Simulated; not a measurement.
A made-up structure of C$_{2}$H$_{2}$OS, singlet:

| atom | x (Å) | y (Å) | z (Å) |
| --- | --- | --- | --- |
| O1 | -0.5533 | -2.1937 | 0.1659 |
| C2 | -0.0513 | -1.1580 | 0.0931 |
| C3 | 0.5029 | 0.0304 | -0.0052 |
| S4 | -0.4235 | 1.2636 | -0.8398 |
| H5 | 1.5088 | 0.1896 | 0.3586 |
| H6 | -1.0310 | -2.7735 | 0.7795 |

It is relaxed with PBE-D4/def2-SVP and then PBE0-D4/def2-TZVP. Atoms count as bonded within 1.22 times the sum of their covalent radii (H–H: 0.88 Å). The end point is not checked to be a true minimum.

(1) Does its bonding change? (A judgement: the text doesn't fix the answer.)

Results:

(1) Computed: Yes. Formed: C2–S4; broken: none.

Where it ends: The first stage lowers the energy by 1.68 eV in 16 steps. It ends as C₂H₂OS (OC1=CS1):
| atom | x (Å) | y (Å) | z (Å) |
| --- | --- | --- | --- |
| O1 | -0.4190 | -2.1851 | 0.4217 |
| C2 | -0.0798 | -0.9509 | 0.1280 |
| C3 | 0.8343 | -0.0606 | 0.1004 |
| S4 | -0.8449 | 0.5165 | -0.5440 |
| H5 | 1.8116 | 0.3559 | 0.2358 |
| H6 | -1.3496 | -2.3174 | 0.2101 |

For scale, one of the runs: PBE0-D4/def2-TZVP relaxation, 142 basis functions, launched by `dft run in.yaml --threads 2 --pin off --events-out ev --progress --plain --max-ram 4352MiB`. The run took about 12 s on 2 CPU threads of an Intel Xeon 6975P-C (shared host).
